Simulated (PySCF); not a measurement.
# SiN2H6 (Si(NH2)2H2), step by step

Wanted: a structure relaxation (HF/6-31G), then the harmonic vibrations, then a single-point energy (NEVPT2(6,6)/def2-SVPD), then the charge distribution (X3LYP-D3(BJ)/6-311G**) of SiN2H6 (Si(NH2)2H2). The job is set up through a Python script.

Program for the calculation: PySCF 2.14.0.

## (1) Starting point

The species is SiN2H6 (9 atoms), meant as a singlet with charge 0. As SMILES, `[H][Si]([H])(N)N`. All atoms were displaced at random from a relaxed shape. The run starts from this shape.

Bond lengths: Si1–N2 1.641 Å, Si1–N5 1.585 Å, N2–H3 1.156 Å, N2–H4 0.986 Å, N5–H6 0.984 Å, N5–H7 1.073 Å, Si1–H8 1.532 Å, Si1–H9 1.581 Å. Some angles: N2–Si1–N5 113.8°, Si1–N2–H3 114.1°, Si1–N2–H4 117.8°, N2–Si1–H8 99.0°, N2–Si1–H9 117.6°, N5–Si1–H8 105.7°, N5–Si1–H9 108.2°, Si1–N5–H6 128.7°, Si1–N5–H7 124.9°, H3–N2–H4 98.1°.

## (2) A structure relaxation at HF/6-31G (density fitting with cc-pvtz-jkfit) (run 1)

start.xyz reads:

```xyz
9

Si    -0.459401     0.020265    -0.314988
N     -0.378105     0.235890     1.310147
H      0.067146    -0.663205     1.883881
H     -1.226145     0.311932     1.807072
N      0.956773    -0.018124    -1.026237
H      1.687448     0.639651    -0.979629
H      1.567556    -0.894068    -1.131228
H     -1.083221     1.364526    -0.704460
H     -1.312875    -1.197189    -0.851059
```

calc.py reads:

```python
from pyscf import gto
from pyscf.geomopt.geometric_solver import kernel as optimise

mol = gto.Mole()
mol.atom = 'start.xyz'
mol.verbose = 4
mol.basis = '6-31g'
mol.max_memory = 1860
mol.build()

myscf = mol.RHF()
myscf = myscf.density_fit(auxbasis='cc-pvtz-jkfit')
converged, mol_eq = optimise(myscf, maxsteps=100, convergence_set='GAU_TIGHT')
print('converged:', converged)
print(mol_eq.tostring())

myscf.reset(mol_eq)
mol = mol_eq
myscf.kernel()
energy = myscf.e_tot
print('Final energy', energy)
```

Command:

```sh
OMP_NUM_THREADS=1 python calc.py
```

The log of the run:

```text
PySCF version 2.14.0

[INPUT] num. atoms = 9
[INPUT] num. electrons = 34
[INPUT] charge = 0
[INPUT] spin (= nelec alpha-beta = 2S) = 0
[INPUT] symmetry False subgroup None
[INPUT] Mole.unit = angstrom
[INPUT] Symbol           X                Y                Z      unit          X                Y                Z       unit  Magmom
[INPUT]  1 Si    -0.459401000000   0.020265000000  -0.314988000000 AA   -0.868142071351   0.038295299914  -0.595241052524 Bohr   0.0
[INPUT]  2 N     -0.378105000000   0.235890000000   1.310147000000 AA   -0.714514896329   0.445767495524   2.475819012921 Bohr   0.0
[INPUT]  3 H      0.067146000000  -0.663205000000   1.883881000000 AA    0.126887550360  -1.253275814442   3.560019141272 Bohr   0.0
[INPUT]  4 H     -1.226145000000   0.311932000000   1.807072000000 AA   -2.317078239005   0.589466049488   3.414871167370 Bohr   0.0
[INPUT]  5 N      0.956773000000  -0.018124000000  -1.026237000000 AA    1.808038933378  -0.034249396282  -1.939306868895 Bohr   0.0
[INPUT]  6 H      1.687448000000   0.639651000000  -0.979629000000 AA    3.188814569445   1.208765205304  -1.851230513682 Bohr   0.0
[INPUT]  7 H      1.567556000000  -0.894068000000  -1.131228000000 AA    2.962251524919  -1.689543656738  -2.137711104439 Bohr   0.0
[INPUT]  8 H     -1.083221000000   1.364526000000  -0.704460000000 AA   -2.046991022377   2.578580429848  -1.331236465711 Bohr   0.0
[INPUT]  9 H     -1.312875000000  -1.197189000000  -0.851059000000 AA   -2.480974185788  -2.262359329342  -1.608268425846 Bohr   0.0

nuclear repulsion = 123.436470860933
number of shells = 29
number of NR pGTOs = 114
number of NR cGTOs = 43
basis = 6-31g
ecp = {}
Create scanner for <class 'pyscf.df.grad.rhf.Gradients'>
Create scanner for <class 'pyscf.df.df_jk.DFRHF'>

convergence_set           GAU_TIGHT
maxiter                   100
----------------------------------------------------------
Custom engine selected.
Bonds will be generated from interatomic distances less than 1.20 times sum of covalent radii
27 internal coordinates being used (instead of 27 Cartesians)
Internal coordinate system (atoms numbered from 1):
Distance 1-2
Distance 1-5
Distance 1-8
Distance 1-9
Distance 2-3
Distance 2-4
Distance 5-6
Distance 5-7
Angle 2-1-5
Angle 2-1-8
Angle 2-1-9
Angle 5-1-8
Angle 5-1-9
Angle 8-1-9
Angle 1-2-3
Angle 1-2-4
Angle 3-2-4
Angle 1-5-6
Angle 1-5-7
Out-of-Plane 5-6-7-1
Dihedral 5-1-2-3
Dihedral 5-1-2-4
Dihedral 8-1-2-3
Dihedral 8-1-2-4
Dihedral 9-1-2-3
Dihedral 9-1-2-4
Dihedral 2-1-5-6
Dihedral 2-1-5-7
Dihedral 8-1-5-6
Dihedral 8-1-5-7
Dihedral 9-1-5-6
Dihedral 9-1-5-7
Translation-X 1-9
Translation-Y 1-9
Translation-Z 1-9
Rotation-A 1-9
Rotation-B 1-9
Rotation-C 1-9
> ===== Optimization Info: ====
> Job type: Energy minimization
> Maximum number of optimization cycles: 100
> Initial / maximum trust radius (Angstrom): 0.100 / 0.300
> Convergence Criteria:
> Will converge when all 5 criteria are reached:
>  |Delta-E| < 1.00e-06
>  RMS-Grad  < 1.00e-05
>  Max-Grad  < 1.50e-05
>  RMS-Disp  < 4.00e-05
>  Max-Disp  < 6.00e-05
> === End Optimization Info ===

Geometry optimization cycle 1
Cartesian coordinates (Angstrom)
 Atom        New coordinates             dX        dY        dZ
  Si  -0.459401   0.020265  -0.314988    0.000000 -0.000000  0.000000
   N  -0.378105   0.235890   1.310147    0.000000  0.000000  0.000000
   H   0.067146  -0.663205   1.883881    0.000000  0.000000  0.000000
[... 5 lines of this table left out ...]
   H  -1.312875  -1.197189  -0.851059    0.000000  0.000000  0.000000

WARN: Mole.unit (angstrom) is changed to Bohr

New geometry
   1 Si    -0.459401000000   0.020265000000  -0.314988000000 AA   -0.868142071351   0.038295299914  -0.595241052524 Bohr
   2 N     -0.378105000000   0.235890000000   1.310147000000 AA   -0.714514896329   0.445767495524   2.475819012921 Bohr
   3 H      0.067146000000  -0.663205000000   1.883881000000 AA    0.126887550360  -1.253275814442   3.560019141272 Bohr
[... 5 lines of this table left out ...]
   9 H     -1.312875000000  -1.197189000000  -0.851059000000 AA   -2.480974185788  -2.262359329342  -1.608268425846 Bohr

******** <class 'pyscf.scf.hf.DFRHF_Scanner'> ********
method = DFRHF_Scanner
initial guess = minao
damping factor = 0
level_shift factor = 0
DIIS = <class 'pyscf.scf.diis.CDIIS'>
diis_start_cycle = 1
diis_space = 8
diis_damp = 0
SCF conv_tol = 1e-09
SCF conv_tol_grad = None
SCF max_cycles = 50
direct_scf = False
Set gradient conv threshold to 3.16228e-05
Initial guess from minao.
******** <class 'pyscf.df.df.DF'> ********
[... 24 lines left out ...]
converged SCF energy = -401.180281703787
[... 12 lines left out ...]
Step    0 : Gradient = 1.092e-01/2.019e-01 (rms/max) Energy = -401.1802817038
[... 54 lines left out ...]
converged SCF energy = -401.244969736744
[... 65 lines left out ...]
converged SCF energy = -401.250199452585
[... 63 lines left out ...]
converged SCF energy = -401.257784804721
[... 63 lines left out ...]
converged SCF energy = -401.259457249266
[... 63 lines left out ...]
converged SCF energy = -401.260659537153
[... 61 lines left out ...]
converged SCF energy = -401.260950066258
[... 63 lines left out ...]
converged SCF energy = -401.261182703493
[... 63 lines left out ...]
converged SCF energy = -401.261427722364
[... 63 lines left out ...]
converged SCF energy = -401.261749108731
[... 63 lines left out ...]
converged SCF energy = -401.261887809256
[... 61 lines left out ...]
converged SCF energy = -401.261947241595
[... 61 lines left out ...]
converged SCF energy = -401.261951840807
[... 61 lines left out ...]
converged SCF energy = -401.261958336511
[... 61 lines left out ...]
converged SCF energy = -401.261965246538
[... 89 lines left out ...]
converged SCF energy = -401.261660851524
[... 66 lines left out ...]
converged SCF energy = -401.262061464101
[... 63 lines left out ...]
converged SCF energy = -401.262095947852
[... 63 lines left out ...]
converged SCF energy = -401.262120430252
[... 65 lines left out ...]
converged SCF energy = -401.262127655073
[... 63 lines left out ...]
converged SCF energy = -401.262147837278
[... 61 lines left out ...]
converged SCF energy = -401.262152783697
[... 63 lines left out ...]
converged SCF energy = -401.262159237869
[... 61 lines left out ...]
converged SCF energy = -401.262161843779
[... 61 lines left out ...]
converged SCF energy = -401.262162857297
[... 61 lines left out ...]
converged SCF energy = -401.262162996778
[... 57 lines left out ...]
converged SCF energy = -401.262163002123
[... 55 lines left out ...]
converged SCF energy = -401.2621630024
[... 55 lines left out ...]
converged SCF energy = -401.262163002463
[... 30 lines left out ...]
******** <class 'pyscf.scf.hf.DFRHF_Scanner'> ********
method = DFRHF_Scanner
initial guess = minao
damping factor = 0
level_shift factor = 0
DIIS = <class 'pyscf.scf.diis.CDIIS'>
diis_start_cycle = 1
diis_space = 8
diis_damp = 0
SCF conv_tol = 1e-09
SCF conv_tol_grad = None
SCF max_cycles = 50
direct_scf = False
Set gradient conv threshold to 3.16228e-05
******** <class 'pyscf.df.df.DF'> ********
auxbasis = cc-pvtz-jkfit
init E= -401.262161030117
  HOMO = -0.379737539027602  LUMO = 0.18065201048496  gap/eV = 15.24898
cycle= 1 E= -401.262163002025  delta_E= -1.97e-06  |g|= 2.56e-05  |ddm|= 0.000139
  HOMO = -0.379737205437447  LUMO = 0.180652494803899  gap/eV = 15.24898
cycle= 2 E= -401.262163002415  delta_E= -3.9e-10  |g|= 9.77e-06  |ddm|= 4.91e-05
  HOMO = -0.379737296910274  LUMO = 0.180652443809539  gap/eV = 15.24898
Extra cycle  E= -401.262163002484  delta_E= -6.98e-11  |g|= 4.26e-06  |ddm|= 2.45e-05
converged SCF energy = -401.262163002484

******** <class 'pyscf.grad.rhf.Gradients_Scanner'> for <class 'pyscf.scf.hf.DFRHF_Scanner'> ********
unit = Eh/Bohr
--------------- DFRHF_Scanner gradients ---------------
         x                y                z
0 Si    -0.0000003608     0.0000002084    -0.0000000599
1 N     0.0000001315     0.0000000971    -0.0000000038
2 H     0.0000004385    -0.0000000662     0.0000000600
[... 5 lines of this table left out ...]
8 H    -0.0000000381    -0.0000003151    -0.0000000794
----------------------------------------------
cycle 33: E = -401.262163002  dE = -2.13731e-11  norm(grad) = 1.38216e-06
Step   32 : Displace = 6.706e-05/1.151e-04 (rms/max) Trust = 8.633e-05 (-) Grad = 4.607e-07/7.693e-07 (rms/max) E (change) = -401.2621630025 (-2.137e-11) Quality = 0.163
Hessian Eigenvalues: 2.44281e-03 3.85783e-03 8.21103e-03 ... 5.05645e-01 5.30789e-01 5.50786e-01

Geometry optimization cycle 34
Cartesian coordinates (Angstrom)
 Atom        New coordinates             dX        dY        dZ
  Si  -0.469446  -0.015492  -0.317807    0.000000  0.000001 -0.000000
   N  -0.618300  -0.052254   1.433255   -0.000001 -0.000004 -0.000000
   H  -0.622747  -0.894239   1.961776   -0.000047 -0.000009 -0.000009
[... 5 lines of this table left out ...]
   H  -1.133811  -1.253549  -0.812639   -0.000011  0.000004  0.000009
New geometry
   1 Si    -0.469445776775  -0.015492009199  -0.317806687940 AA   -0.887123948439  -0.029275654506  -0.600567600762 Bohr
   2 N     -0.618299512883  -0.052253886321   1.433254685582 AA   -1.168416742300  -0.098745534091   2.708458822500 Bohr
   3 H     -0.622746955545  -0.894238657001   1.961775764497 AA   -1.176821190887  -1.689866151731   3.707218912709 Bohr
[... 5 lines of this table left out ...]
   9 H     -1.133810926991  -1.253549051201  -0.812639296403 AA   -2.142592129051  -2.368864390479  -1.535665708261 Bohr

******** <class 'pyscf.scf.hf.DFRHF_Scanner'> ********
method = DFRHF_Scanner
initial guess = minao
damping factor = 0
level_shift factor = 0
DIIS = <class 'pyscf.scf.diis.CDIIS'>
diis_start_cycle = 1
diis_space = 8
diis_damp = 0
SCF conv_tol = 1e-09
SCF conv_tol_grad = None
SCF max_cycles = 50
direct_scf = False
Set gradient conv threshold to 3.16228e-05
******** <class 'pyscf.df.df.DF'> ********
auxbasis = cc-pvtz-jkfit
init E= -401.262162886482
  HOMO = -0.379737362902299  LUMO = 0.180652424517487  gap/eV = 15.24898
cycle= 1 E= -401.262163002413  delta_E= -1.16e-07  |g|= 1.18e-05  |ddm|= 6.69e-05
  HOMO = -0.37973734177277  LUMO = 0.18065246239374  gap/eV = 15.24898
cycle= 2 E= -401.262163002492  delta_E= -7.96e-11  |g|= 4.35e-06  |ddm|= 2.13e-05
  HOMO = -0.37973734834194  LUMO = 0.180652458249358  gap/eV = 15.24898
Extra cycle  E= -401.262163002506  delta_E= -1.35e-11  |g|= 1.86e-06  |ddm|= 1.07e-05
converged SCF energy = -401.262163002506

******** <class 'pyscf.grad.rhf.Gradients_Scanner'> for <class 'pyscf.scf.hf.DFRHF_Scanner'> ********
unit = Eh/Bohr
--------------- DFRHF_Scanner gradients ---------------
         x                y                z
0 Si    -0.0000003786     0.0000004050     0.0000001768
1 N     0.0000001337     0.0000001594    -0.0000001681
2 H    -0.0000002603    -0.0000002118     0.0000000183
[... 5 lines of this table left out ...]
8 H    -0.0000001950    -0.0000003848    -0.0000000249
----------------------------------------------
cycle 34: E = -401.262163003  dE = -2.143e-11  norm(grad) = 1.04066e-06
Step   33 : Displace = 3.370e-05/5.286e-05 (rms/max) Trust = 3.353e-05 (-) Grad = 3.469e-07/5.819e-07 (rms/max) E (change) = -401.2621630025 (-2.143e-11) Quality = 0.144
Hessian Eigenvalues: 2.44281e-03 3.85783e-03 8.21103e-03 ... 5.05645e-01 5.30789e-01 5.50786e-01
Converged! =D

converged: True
Si         -0.46944578       -0.01549201       -0.31780669
N          -0.61829951       -0.05225389        1.43325469
H          -0.62274696       -0.89423866        1.96177576
[... 5 lines of this table left out ...]
H          -1.13381093       -1.25354905       -0.81263930

******** <class 'pyscf.df.df_jk.DFRHF'> ********
method = DFRHF
initial guess = minao
damping factor = 0
level_shift factor = 0
DIIS = <class 'pyscf.scf.diis.CDIIS'>
diis_start_cycle = 1
diis_space = 8
diis_damp = 0
SCF conv_tol = 1e-09
SCF conv_tol_grad = None
SCF max_cycles = 50
direct_scf = False
Set gradient conv threshold to 3.16228e-05
Initial guess from minao.
******** <class 'pyscf.df.df.DF'> ********
auxbasis = cc-pvtz-jkfit
init E= -401.336853411723
  HOMO = -0.280781596947428  LUMO = 0.0970308933530191  gap/eV = 10.28080
cycle= 1 E= -401.234352804634  delta_E= 0.103  |g|= 0.304  |ddm|= 2.53
  HOMO = -0.354420659359636  LUMO = 0.181915965098879  gap/eV = 14.59446
cycle= 2 E= -401.258546670134  delta_E= -0.0242  |g|= 0.114  |ddm|= 0.409
  HOMO = -0.388487378924714  LUMO = 0.176334980979741  gap/eV = 15.36960
cycle= 3 E= -401.261816943592  delta_E= -0.00327  |g|= 0.0349  |ddm|= 0.122
  HOMO = -0.379131850082443  LUMO = 0.180713610914773  gap/eV = 15.23417
cycle= 4 E= -401.262157550177  delta_E= -0.000341  |g|= 0.00236  |ddm|= 0.0501
  HOMO = -0.379617164353075  LUMO = 0.180633762341772  gap/eV = 15.24520
cycle= 5 E= -401.262162599074  delta_E= -5.05e-06  |g|= 0.000599  |ddm|= 0.0097
  HOMO = -0.379695719232656  LUMO = 0.180665246482187  gap/eV = 15.24820
cycle= 6 E= -401.262162975444  delta_E= -3.76e-07  |g|= 0.000169  |ddm|= 0.00244
  HOMO = -0.379736920297339  LUMO = 0.180650916993494  gap/eV = 15.24893
cycle= 7 E= -401.262163002182  delta_E= -2.67e-08  |g|= 2.22e-05  |ddm|= 0.000656
  HOMO = -0.379736378474723  LUMO = 0.180653088764403  gap/eV = 15.24897
cycle= 8 E= -401.262163002497  delta_E= -3.15e-10  |g|= 4.44e-06  |ddm|= 5.57e-05
  HOMO = -0.379737290650864  LUMO = 0.180652532782682  gap/eV = 15.24898
Extra cycle  E= -401.262163002507  delta_E= -9.66e-12  |g|= 1.71e-06  |ddm|= 8.31e-06
converged SCF energy = -401.262163002507
Final energy -401.26216300250707
```

Run time: 35 s. Hardware: 1 thread of AMD EPYC (Zen 3), shared host; peak memory 0.16 GiB.

Steps, from the record of the run:

| step | energy from the first frame kept (eV) | largest force (eV/Å) |
| --- | --- | --- |
| 0 | 0.0000 | 10.3836 |
| 2 | -1.9026 | 2.1864 |
| 4 | -2.1545 | 0.4850 |
| 6 | -2.1951 | 0.2716 |
| 8 | -2.2081 | 0.1527 |
| 10 | -2.2206 | 0.1963 |
| 12 | -2.2224 | 0.0196 |
| 14 | -2.2227 | 0.0698 |
| 16 | -2.2237 | 0.0663 |
| 18 | -2.2144 | 0.2368 |
| 20 | -2.2263 | 0.0667 |
| 22 | -2.2271 | 0.0855 |
| 24 | -2.2278 | 0.0238 |
| 26 | -2.2281 | 0.0240 |
| 28 | -2.2281 | 0.0026 |
| 30 | -2.2281 | 0.0001 |
| 32 | -2.2281 | 0.0000 |
| 33 | -2.2281 | 0.0000 |

After the run. Bond lengths: Si1–N2 1.758 Å, Si1–N5 1.758 Å, N2–H3 0.994 Å, N2–H4 0.994 Å, N5–H6 0.994 Å, N5–H7 0.994 Å, Si1–H8 1.490 Å, Si1–H9 1.490 Å. Some angles: N2–Si1–N5 119.3°, Si1–N2–H3 123.2°, Si1–N2–H4 123.2°, N2–Si1–H8 106.0°, N2–Si1–H9 106.0°, N5–Si1–H8 106.0°, N5–Si1–H9 106.0°, Si1–N5–H6 123.2°, Si1–N5–H7 123.2°, H3–N2–H4 113.4°.

(Continued in part 2 of 4.)
